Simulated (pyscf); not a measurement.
Single points on ωB97X-D3(BJ)/def2-SVP structures (PySCF, gas phase). MP2 and CC: frozen core, UHF for open shells. ΔMP2 is the change of the MP2 total energy from the triple- to the quadruple-zeta basis.

**Question.** Estimate the classical barrier height and the reaction energy of HO–SiH₂–F + F• → •O–SiH₂–F + HF at CCSD(T)/def2-TZVPP. The step runs on the doublet surface, breaks H–O and forms F–H; take the separated reactants as zero.

**Answer.** ΔE‡ = 21.7 kJ/mol, ΔE = -52.8 kJ/mol. CCSD(T)/def2-TZVPP + ΔMP2(QZVPP) gives 20.4 kJ/mol and -56.1 kJ/mol. Zero-point energy shifts the barrier by -8.8 kJ/mol. It is a hydrogen abstraction, with an imaginary mode of 1042i cm⁻¹. On the reactant side the descent ends in what is likely a three-electron adduct, which functionals tend to overbind, 21.1 kJ/mol under the separated species and 16.8 kJ/mol under the saddle at ωB97X-D3(BJ)/def2-TZVP. On the product side the descent ends in a complex, 16.9 kJ/mol under the separated species and 68.4 kJ/mol under the saddle at ωB97X-D3(BJ)/def2-TZVP. At ωB97X-D3(BJ)/def2-TZVP the barrier from the zero used here is -4.3 kJ/mol. •O–SiH₂–F lies 97.5 kJ/mol over its isomer HO–SiH•–F (electronic energy, ωB97M-D3(BJ)/def2-TZVP). One saddle was located; it need not be the lowest between these sides. The angle at the transferred H is 126°: a bent saddle, as is usual when F• takes H from an O–H bond. The CCSD(T) − MP2 part came from the unnamed code, without density fitting, on the same reference. Left out: the spin-orbit lowering of F.
